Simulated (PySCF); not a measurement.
# One shape, several levels: PO2 (phosphorus dioxide)

We compute a comparison of 6 runs (U-r2SCAN/def2-TZVPP, UB3LYP/def2-TZVPP, UBLYP/def2-TZVPP, UPBE/def2-TZVPP, UPBE0/def2-TZVPP, UTPSS/def2-TZVPP) of PO2 (phosphorus dioxide). The job is set up through a Python script.

The results are computed with PySCF 2.14.0.

1 further run of the same task is left out (set aside as unsound or not needed). Runs told in other sessions of the task aren't counted.

**1. The molecule**

PO2: 3 atoms, total charge 0, spin state doublet. As SMILES, `[O]P=O`. The coordinates come from a GFN2-xTB relaxation.

Bond lengths: O1–P2 1.464 Å, P2–O3 1.464 Å. Angles: O1–P2–O3 123.4°.

**2. The energy at U-r2SCAN/def2-TZVPP (run 1)**

The input, run.py:

```python
from pyscf import gto, dft

mol = gto.Mole()
mol.atom = '''
O      0.331710     1.226310     0.317670
P     -0.403940     0.077030    -0.212130
O      0.072230    -1.303340    -0.105540
'''
mol.charge = 0
mol.basis = 'def2-tzvpp'
mol.verbose = 3
mol.spin = 1
mol.max_memory = 1860
mol.build()

ks = dft.UKS(mol)
ks.xc = 'r2scan'
ks.grids.level = 5
ks.conv_tol = 1e-10
ks.kernel()
if not ks.converged:
    ks = ks.newton().run(ks.mo_coeff, ks.mo_occ)

etot = ks.e_tot
print('E = %.10f Eh' % etot)
```

Command:

```console
OMP_NUM_THREADS=1 python run.py
```

Output:

```text
WARN: HOMO -0.29251832069685 >= LUMO -0.292518320696857

converged SCF energy = -491.781951574615  <S^2> = 0.75716581  2S+1 = 2.007153
E = -491.7819515746 Eh
```

It took 50 s on 1 thread of Arm Neoverse V2, shared host; peak memory 0.57 GiB.

**3. The energy at UB3LYP/def2-TZVPP (run 2)**

The input, geometry.xyz:

```xyz
3

O      0.331710     1.226310     0.317670
P     -0.403940     0.077030    -0.212130
O      0.072230    -1.303340    -0.105540
```

The input, input.py:

```python
# phosphorus dioxide
from pyscf import gto, dft

system = gto.Mole()
system.atom = 'geometry.xyz'
system.basis = 'def2-tzvpp'
system.charge = 0
system.verbose = 4
system.max_memory = 1860
system.spin = 1
system.build()

ks = dft.UKS(system, xc='b3lyp')
ks.grids.level = 5
ks.conv_tol = 1e-10
ks.kernel()
if not ks.converged:
    ks = ks.newton().run(ks.mo_coeff, ks.mo_occ)

e_tot = ks.e_tot
print('E = %.10f Eh' % e_tot)
```

Command:

```console
OMP_NUM_THREADS=1 python input.py
```

Output:

```text
PySCF version 2.14.0

[... 52 lines left out ...]
WARN: HOMO -0.292395606406501 >= LUMO -0.292395606406487
[... 54 lines left out ...]
converged SCF energy = -491.889555010202  <S^2> = 0.75556782  2S+1 = 2.0055601
E = -491.8895550102 Eh
```

Run time: 22 s. Hardware: 1 thread of Arm Neoverse V2, shared host; peak memory 0.52 GiB.

Run 3 isn't shown in full; the table further down has it.

**4. The energy at UPBE/def2-TZVPP (run 4)**

The input, input.py:

```python
# phosphorus dioxide
from pyscf import gto, dft

mol = gto.Mole()
mol.atom = [
    ('O', (0.331710, 1.226310, 0.317670)),
    ('P', (-0.403940, 0.077030, -0.212130)),
    ('O', (0.072230, -1.303340, -0.105540)),
]
mol.basis = 'def2-tzvpp'
mol.max_memory = 1860
mol.spin = 1
mol.verbose = 4
mol.build()

mf = dft.UKS(mol)
mf.xc = 'pbe'
mf.grids.level = 5
mf.conv_tol = 1e-10
mf.kernel()
if not mf.converged:
    mf = mf.newton().run(mf.mo_coeff, mf.mo_occ)

e_final = mf.e_tot
print('Final energy', e_final)
```

Command:

```console
OMP_NUM_THREADS=1 python input.py
```

Output:

```text
PySCF version 2.14.0

[... 55 lines left out ...]
WARN: HOMO -0.285811315906365 >= LUMO -0.285811315906358
[... 50 lines left out ...]
converged SCF energy = -491.573946257007  <S^2> = 0.7528445  2S+1 = 2.0028425
Final energy -491.57394625700726
```

It took 19 s on 1 thread of Arm Neoverse V2, shared host; peak memory 0.53 GiB.

Run 5 isn't shown in full; the table further down has it.

**5. A single-point energy at UTPSS/def2-TZVPP (run 6)**

The input, calc.py:

```python
from pyscf import gto, dft

mol = gto.Mole()
mol.atom = '''
O      0.626841     2.317390     0.600309
P     -0.763336     0.145566    -0.400868
O      0.136495    -2.462956    -0.199442
'''
mol.unit = 'bohr'
mol.max_memory = 1860
mol.basis = 'def2-tzvpp'
mol.spin = 1
mol.verbose = 4
mol.charge = 0
mol.build()

mf = dft.UKS(mol, xc='tpss')
mf.conv_tol = 1e-10
mf.grids.level = 5
mf.kernel()
if not mf.converged:
    mf = mf.newton().run(mf.mo_coeff, mf.mo_occ)

e_tot = mf.e_tot
print('E(%s) = %.9f' % ('TPSS', e_tot))
```

Command:

```console
OMP_NUM_THREADS=1 python calc.py
```

Output:

```text
PySCF version 2.14.0

[... 106 lines left out ...]
converged SCF energy = -491.915724760091  <S^2> = 0.75434294  2S+1 = 2.0043382
E(TPSS) = -491.915724760
```

Wall time 50 s (1 thread of Arm Neoverse V2, shared host); peak memory 0.57 GiB.

**6. The series**

```
run                level  energy (Eh)  dipole moment (D)  HOMO energy (eV)  LUMO energy (eV)  wall time
  1  U-r2SCAN/def2-TZVPP  -491.781952               1.84             -8.18             -6.20       50 s
  2    UB3LYP/def2-TZVPP  -491.889555               1.96             -9.03             -5.84       22 s
  3     UBLYP/def2-TZVPP  -491.873979               1.78             -7.58             -6.40       20 s
  4      UPBE/def2-TZVPP  -491.573946               1.75             -7.70             -6.43       19 s
  5     UPBE0/def2-TZVPP  -491.582539               1.97             -9.31             -5.47       22 s
  6     UTPSS/def2-TZVPP  -491.915725               1.74             -7.87             -6.30       50 s
```

**7. Outcome**

```
                                 quantity          value
                      run 6: total energy  -491.91572 Eh
                     run 6: dipole moment         1.74 D
run 6: HOMO energy (highest over α and β)       -7.87 eV
 run 6: LUMO energy (lowest over α and β)       -6.30 eV
                              run 6: ⟨S²⟩          0.754
```

**Reading.** The dipole moment (its size) runs from 1.74 D (UTPSS/def2-TZVPP) to 1.97 D (UPBE0/def2-TZVPP). Totals of different functionals can't be ranked against each other. All runs together took 3 min, the longest 50 s.
